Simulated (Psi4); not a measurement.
# C5H10 (3-methyl-1-butene) at PBE0/def2-SVP, part 2 of 2

Psi4 1.11.

## 3. The distorted shape: a single-point energy at PBE0/def2-SVP

File calc.inp:

```
memory 1600 mb

molecule geom {
  C     -1.824843     1.697759     1.664190
  C     -0.724643     0.958559     1.635590
  C      0.397557     1.050559     0.646490
  C      0.789600    -1.393500    -0.552500
  C      0.217157     2.145859    -0.389310
  H     -2.583543     1.541959     2.422190
  H     -2.013043     2.482959     0.940390
  H     -0.601143     0.183759     2.391390
  H      1.305957     1.275459     1.224290
  H      0.944200    -2.181400     0.188800
  H      1.663700    -1.370700    -1.208000
  H     -0.080500    -1.667700    -1.155400
  H      0.106157     3.127659     0.076290
  H     -0.668443     1.961459    -1.004310
  H      1.081257     2.185959    -1.056210
  units angstrom
  symmetry c1
}

set basis def2-SVP
set puream true
set e_convergence 1e-09
set d_convergence 1e-08
set scf_type pk
set dft_radial_points 99
set dft_spherical_points 590

energy('pbe0')
```

Run with:

```
$ psi4 -n 1 calc.inp calc.out
```

calc.out:

```text
Psi4 1.11 release

   => Loading Basis Set <=

    Name: DEF2-SVP
    Role: ORBITAL
    Keyword: BASIS

         ---------------------------------------------------------
                                   SCF
                              RKS Reference
                        1 Threads,   1525 MiB Core
         ---------------------------------------------------------

  ==> Geometry <==

    Molecular point group: c1
    Full point group: C1

    Geometry (in Angstrom), charge = 0, multiplicity = 1:

       Center              X                  Y                   Z               Mass
    ------------   -----------------  -----------------  -----------------  -----------------
         C           -1.616588937963     0.825744632223     1.109167408087    12.000000000000
         C           -0.516388937963     0.086544632223     1.080567408087    12.000000000000
         C            0.605811062037     0.178544632223     0.091467408087    12.000000000000
         C            0.997854062037    -2.265514367777    -1.107522591913    12.000000000000
         C            0.425411062037     1.273844632223    -0.944332591913    12.000000000000
         H           -2.375288937963     0.669944632223     1.867167408087     1.007825032230
         H           -1.804788937963     1.610944632223     0.385367408087     1.007825032230
         H           -0.392888937963    -0.688255367777     1.836367408087     1.007825032230
         H            1.514211062037     0.403444632223     0.669267408087     1.007825032230
         H            1.152454062037    -3.053414367777    -0.366222591913     1.007825032230
         H            1.871954062037    -2.242714367777    -1.763022591913     1.007825032230
         H            0.127754062037    -2.539714367777    -1.710422591913     1.007825032230
         H            0.314411062037     2.255644632223    -0.478732591913     1.007825032230
         H           -0.460188937963     1.089444632223    -1.559332591913     1.007825032230
         H            1.289511062037     1.313944632223    -1.611232591913     1.007825032230

  Running in c1 symmetry.

  Rotational constants: A =      0.19703  B =      0.08561  C =      0.06693 [cm^-1]
  Rotational constants: A =   5906.72875  B =   2566.58774  C =   2006.40652 [MHz]
  Nuclear repulsion =  159.902850216362225

  Charge       = 0
  Multiplicity = 1
  Electrons    = 40
  Nalpha       = 20
  Nbeta        = 20

  ==> Algorithm <==

  SCF Algorithm Type is PK.
  DIIS enabled.
  MOM disabled.
  Fractional occupation disabled.
  Guess Type is SAD.
  Energy threshold   = 1.00e-09
  Density threshold  = 1.00e-08
  Integral threshold = 1.00e-12

  ==> Primary Basis <==

  Basis Set: DEF2-SVP
    Blend: DEF2-SVP
    Number of shells: 60
    Number of basis functions: 120
    Number of Cartesian functions: 125
    Spherical Harmonics?: true
    Max angular momentum: 2

  ==> DFT Potential <==

   => LibXC <=

    Version 7.1.2

   => Composite Functional: PBE0 <=

    PBE0 Hyb-GGA Exchange-Correlation Functional

    Deriv               =              1
    GGA                 =           TRUE
    Meta                =          FALSE

    Exchange Hybrid     =           TRUE
    MP2 Hybrid          =          FALSE

   => Exchange Functionals <=

    0.7500   Perdew, Burke & Ernzerhof

   => Exact (HF) Exchange <=

    0.2500               HF

   => Correlation Functionals <=

    1.0000   Perdew, Burke & Ernzerhof

   => LibXC Density Thresholds  <==

    XC_HYB_GGA_XC_PBEH:  1.00E-15

   => Molecular Quadrature <=

    Radial Scheme          =       TREUTLER
    Pruning Scheme         =           NONE
    Nuclear Scheme         =       TREUTLER

    Blocking Scheme        =         OCTREE
    BS radius alpha        =              1
    Pruning alpha          =              1
    Radial Points          =             99
    Spherical Points       =            590
    Total Points           =         821909
    Total Blocks           =           5630
    Max Points             =            256
    Max Functions          =            118
    Weights Tolerance      =       1.00E-15

  ==> Integral Setup <==

  Using in-core PK algorithm.
   Calculation information:
      Number of atoms:                  15
      Number of AO shells:              60
      Number of primitives:            110
      Number of atomic orbitals:       125
      Number of basis functions:       120

      Integral cutoff                 1.00e-12
      Number of threads:                 1

  Performing in-core PK
  Using 52714860 doubles for integral storage.
  We computed 1440603 shell quartets total.
  Whereas there are 1675365 unique shell quartets.

  ==> DiskJK: Disk-Based J/K Matrices <==

    J tasked:                  Yes
    K tasked:                  Yes
    wK tasked:                  No
    Memory [MiB]:             1029
    Schwarz Cutoff:          1E-12

  Cached 5.6% of DFT collocation blocks in 0.112 [GiB].

  Minimum eigenvalue in the overlap matrix is 1.5493588751E-03.
  Reciprocal condition number of the overlap matrix is 2.5422846267E-04.
    Using symmetric orthogonalization.

  ==> Pre-Iterations <==

  SCF Guess: Superposition of Atomic Densities via on-the-fly atomic UHF (no occupation information).

   -------------------------
    Irrep   Nso     Nmo
   -------------------------
     A        120     120
   -------------------------
    Total     120     120
   -------------------------

  ==> Iterations <==

                        Total Energy        Delta E     RMS |[F,P]|

   @RKS iter SAD:  -194.91164787039526   -1.94912e+02   0.00000e+00
   @RKS iter   1:  -195.61624717401435   -7.04599e-01   6.71148e-03 DIIS/ADIIS
   @RKS iter   2:  -195.61222744535115    4.01973e-03   6.72815e-03 DIIS/ADIIS
   @RKS iter   3:  -195.98385721512221   -3.71630e-01   7.50774e-04 DIIS/ADIIS
   @RKS iter   4:  -195.98076784076164    3.08937e-03   9.24207e-04 DIIS/ADIIS
   @RKS iter   5:  -195.98944416274369   -8.67632e-03   1.04515e-04 DIIS/ADIIS
   @RKS iter   6:  -195.98951392518015   -6.97624e-05   5.08279e-05 DIIS
   @RKS iter   7:  -195.98953303890411   -1.91137e-05   1.02712e-05 DIIS
   @RKS iter   8:  -195.98953386871563   -8.29812e-07   3.32605e-06 DIIS
   @RKS iter   9:  -195.98953395554773   -8.68321e-08   5.79308e-07 DIIS
   @RKS iter  10:  -195.98953395835608   -2.80835e-09   1.44195e-07 DIIS
   @RKS iter  11:  -195.98953395852578   -1.69706e-10   5.89795e-08 DIIS
   @RKS iter  12:  -195.98953395855744   -3.16618e-11   6.62801e-09 DIIS
  Energy and wave function converged.

  ==> Post-Iterations <==

   Electrons on quadrature grid:
      Ntotal   =   40.0000027553 ; deviation = 2.755e-06

    Orbital Energies [Eh]
    ---------------------

    Doubly Occupied:

       1A    -10.279187     2A    -10.250837     3A    -10.239374
       4A    -10.231080     5A    -10.229000     6A     -0.818849
       7A     -0.740345     8A     -0.675138     9A     -0.644248
      10A     -0.542303    11A     -0.490896    12A     -0.442266
      13A     -0.437707    14A     -0.403143    15A     -0.396344
      16A     -0.395666    17A     -0.364586    18A     -0.349031
      19A     -0.299308    20A     -0.226043

    Virtual:

      21A     -0.083461    22A      0.041902    23A      0.077858
      24A      0.098678    25A      0.110410    26A      0.121900
      27A      0.147761    28A      0.154354    29A      0.157777
      30A      0.169589    31A      0.171722    32A      0.179340
      33A      0.233198    34A      0.284334    35A      0.358060
      36A      0.389198    37A      0.402242    38A      0.438169
      39A      0.461812    40A      0.472614    41A      0.502515
      42A      0.526519    43A      0.540197    44A      0.565422
      45A      0.586449    46A      0.599381    47A      0.625132
      48A      0.656887    49A      0.664839    50A      0.667532
      51A      0.677106    52A      0.690424    53A      0.694570
      54A      0.699529    55A      0.706790    56A      0.713783
      57A      0.734071    58A      0.744609    59A      0.757893
      60A      0.769044    61A      0.849003    62A      0.872100
      63A      0.940992    64A      0.988783    65A      1.141846
      66A      1.165055    67A      1.182663    68A      1.188450
      69A      1.225585    70A      1.272405    71A      1.291489
      72A      1.442129    73A      1.548058    74A      1.554783
      75A      1.555755    76A      1.594609    77A      1.619032
      78A      1.660540    79A      1.678442    80A      1.690302
      81A      1.712666    82A      1.741666    83A      1.756832
      84A      1.805559    85A      1.808912    86A      1.837578
      87A      1.856017    88A      1.867912    89A      1.893382
      90A      1.935296    91A      1.960593    92A      1.960870
      93A      1.974219    94A      2.008431    95A      2.056225
      96A      2.162448    97A      2.186543    98A      2.236210
      99A      2.250076   100A      2.257268   101A      2.384677
     102A      2.424050   103A      2.453098   104A      2.455820
     105A      2.456994   106A      2.500555   107A      2.543071
     108A      2.596786   109A      2.631007   110A      2.697939
     111A      2.756639   112A      2.816815   113A      2.849452
     114A      2.940627   115A      2.946590   116A      2.961310
     117A      2.972796   118A      3.029986   119A      3.107758
     120A      3.330556

    Final Occupation by Irrep:
              A
    DOCC [    20 ]
    NA   [    20 ]
    NB   [    20 ]

  @RKS Final Energy:  -195.98953395855744

   => Energetics <=

    Nuclear Repulsion Energy =            159.9028502163622250
    One-Electron Energy =                -578.3937798678771287
    Two-Electron Energy =                 245.5610806865463189
    DFT Exchange-Correlation Energy =     -23.0596849935888812
    Empirical Dispersion Energy =           0.0000000000000000
    VV10 Nonlocal Energy =                  0.0000000000000000
    Total Energy =                       -195.9895339585574447

Computation Completed

Properties will be evaluated at   0.000000,   0.000000,   0.000000 [a0]

Properties computed using the SCF density matrix

 Multipole Moments:

 ------------------------------------------------------------------------------------
     Multipole            Electronic (a.u.)      Nuclear  (a.u.)        Total (a.u.)
 ------------------------------------------------------------------------------------

 L = 1.  Multiply by 2.5417464519 to convert [e a0] to [Debye]
 Dipole X            :         -1.1696536            1.1597806           -0.0098730
 Dipole Y            :          1.3026569           -1.1068990            0.1957580
 Dipole Z            :          2.5854732           -2.5600378            0.0254354
 Magnitude           :                                                    0.1976502

 ------------------------------------------------------------------------------------

	total time  =         33 seconds =       0.55 minutes

    Psi4 run time: 0:00:32.38
```

It took 33 s on 1 thread of AMD EPYC 9R14 (Zen 4), shared host; peak memory 0.79 GiB.

## 4. Results

This closing draws on all 2 parts.

At PBE0/def2-SVP:

| quantity | value |
| --- | --- |
| first shape: total energy | -196.14328 Eh |
| first shape: dipole moment | 0.41 D |
| first shape: HOMO energy | -7.30 eV |
| first shape: LUMO energy | 0.67 eV |
| first shape: HOMO–LUMO gap | 7.97 eV |
| first shape: largest force on an atom | 0.348 eV/Å |
| distorted shape: total energy | -195.98953 Eh |
| distorted shape: dipole moment | 0.50 D |
| distorted shape: HOMO energy | -6.15 eV |
| distorted shape: LUMO energy | -2.27 eV |
| distorted shape: HOMO–LUMO gap | 3.88 eV |
| energy change with the C3–C4 bond stretched from 1.528 to 2.750 Å | 4.184 eV |

One bond (distorted shape) is far stretched, which a spin-restricted single reference describes badly; a broken-symmetry solution may lie lower. With the C3–C4 bond stretched from 1.528 to 2.750 Å the energy rises by 4.18 eV (96 kcal/mol). The first shape isn't relaxed at this level, so the change isn't measured from a minimum. A restricted reference can't describe the breaking bond well at this length. The largest force (first shape) is 0.35 eV/Å: the shape isn't a stationary point for this species at this level.
